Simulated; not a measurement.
# A barrier at the coupled-cluster level

Start structure (CH$_{4}$O$_{4}$, closed shell), relaxed at PBE0-D4/def2-TZVP:

```xyz
9
angstrom
H 0.1168 -1.0896 -0.4144
O -0.6048 -0.6047 -0.8934
C -0.7239 0.5685 -0.3232
O -1.6804 1.2778 -0.9154
O -0.0693 0.9813 0.6132
H 1.1285 -0.4684 1.0721
O 1.3097 -1.3760 0.7678
H -1.7189 2.1224 -0.4508
H 2.2423 -1.4114 0.5441
```

The step: CH₂O₃ ([O][C]([OH])[OH]) + H₂O → CH₂O₃ ([O][C]([OH])[OH]) + H₂O; bonds formed: H1–O7, O5–H6; bonds broken: H1–O2, H6–O7. Program: an electronic-structure code. Basis: def2-TZVPP and def2-QZVPP. Cores are frozen in the correlated methods. Extrapolation: Hartree–Fock as exp(−7.88 √X), correlation as X^−2.97. Energies below are by CCSD(T) at an estimated basis limit (MP2 extrapolated from triple and quadruple zeta, plus CCSD(T) − MP2 in triple zeta).

(1) What are the electronic barrier and the energy of the step, from the start structure to the end structure? (To be estimated.)

T1 diagnostic: at most 0.015.

Results:

(1) By the calculation: Barrier 62.8 kJ/mol; step energy 4.8 kJ/mol (uphill); reverse barrier, their difference, 58.0 kJ/mol. Barrier and step energy count from the start structure, the reverse barrier from the end structure.

The saddle point: One imaginary mode of 1303i cm⁻¹.
```csv
pair,start (Å),saddle (Å),end (Å)
H1–O7,1.70,1.15,0.98
O5–H6,1.94,1.28,0.99
H1–O2,0.99,1.29,1.92
H6–O7,0.97,1.16,1.69
```

Zero-point energy (harmonic, PBE0-D4): ZPE is 172.0 kJ/mol at the start and 159.5 kJ/mol at the saddle, so the barrier goes from 62.8 to 50.2 kJ/mol.

First-order rate constant out of the start structure at 298 K by transition-state theory, with harmonic vibrational free energies alone and no tunnelling: ΔA‡ = 53.8 kJ/mol, so k = (kB T/h) exp(−ΔA‡/kB T) ≈ 10^3 s⁻¹ (an order of magnitude at best: rotation, the number of equivalent paths and anharmonicity are left out).

Labels in which every atom is bracketed show which atoms are joined, not bond orders.

For scale, one of the runs: CCSD(T)/def2-TZVPP, 211 basis functions, launched by `dft run in.yaml --threads 4 --pin off --events-out ev --progress --plain --max-ram 9574MiB`. Hardware: 4 CPU threads of an Arm Neoverse N1, shared host. Wall time 2.4 min; peak host memory 3.4 GiB.
